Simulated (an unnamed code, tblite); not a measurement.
Voigt–Reuss–Hill shear modulus (GPa) of a set of tetrahedrally bonded semiconductors and semimetals (20 solids), computed with GFN2-xTB tight binding with its D4 term, in tblite, supercell at the zone centre, Fermi filling at 1000 K (free energies), no spin polarisation (tblite) and with PBE (unnamed code, PAW). The set holds measured phases with no doubt noted on the run or the magnetic state but for the caveats below. 6 more of the class have both values but aren't in it, for one of these reasons: built or high-temperature cells, doubts on the run or the magnetic state, unlike cells, values of zero, layered or molecular crystals. Solids without a value at one level (not run, failed, or a magnetic order lost), or held back for tests, aren't counted.

All rows, in order of the shift (worked out from unrounded values):

```
solid                               GFN2-xTB   PBE  shift (%)
----------------------------------  --------  ----  ---------
zinc-blende AgI (metastable phase)      8.62  6.20        -28
zinc-blende CuCl                        11.8  11.0       -6.8
diamond                                  532   518       -2.6
wurtzite BN (high-pressure phase)        346   382      +10.5
cubic BN                                 342   381      +11.3
zinc-blende BP                           137   162      +18.2
zinc-blende CuI                         12.2  15.2        +24
zinc-blende ZnS                         25.7  33.3        +30
zinc-blende BAs                         95.7   126        +31
zinc-blende GaN (metastable phase)      78.1   103        +31
zinc-blende CdTe                        9.86  13.4        +36
diamond-structure Si                    42.4  62.3        +47
zinc-blende ZnSe                        18.5  27.3        +48
2H-SiC                                   114   184        +62
zinc-blende AlAs                        23.0  39.9        +74
zinc-blende CdSe                        8.28  15.1        +82
zinc-blende AlP                         21.0  46.9       +123
zinc-blende GaP                         20.2  51.3       +153
zinc-blende GaAs                        14.8  40.7       +176
zinc-blende InP                         10.9  31.3       +187
```

The shift from GFN2-xTB to PBE has a median of +34 %, and eight in ten lie between -3.0 % and +156 %; PBE is the larger in 17 and the smaller in 3 of 20. Each level is at its own cell, so the shift holds the change of volume too.

The unnamed code's runs of these crystals have no spin polarisation.

Spin–orbit coupling is left out, also for the solids with elements from indium on (zinc-blende InP, zinc-blende CuI, zinc-blende AgI, zinc-blende CdTe); its size isn't shown.

The levels are taken at their own relaxed cells, but not throughout: zinc-blende CuI under GFN2-xTB is at its unrelaxed starting cell. Caveats: the method was fitted mainly to molecules (GFN2-xTB: zinc-blende InP, 2H-SiC, zinc-blende GaAs, zinc-blende BAs, zinc-blende BP, zinc-blende CuI and 14 more); the run uses a supercell at the zone centre in place of a k mesh (GFN2-xTB: zinc-blende InP, 2H-SiC, zinc-blende GaAs, zinc-blende BAs, zinc-blende BP, zinc-blende CuI and 14 more). The unnamed code's density-functional and Hartree–Fock values are scalar-relativistic unless marked +SOC, with PAW data made under PBE.
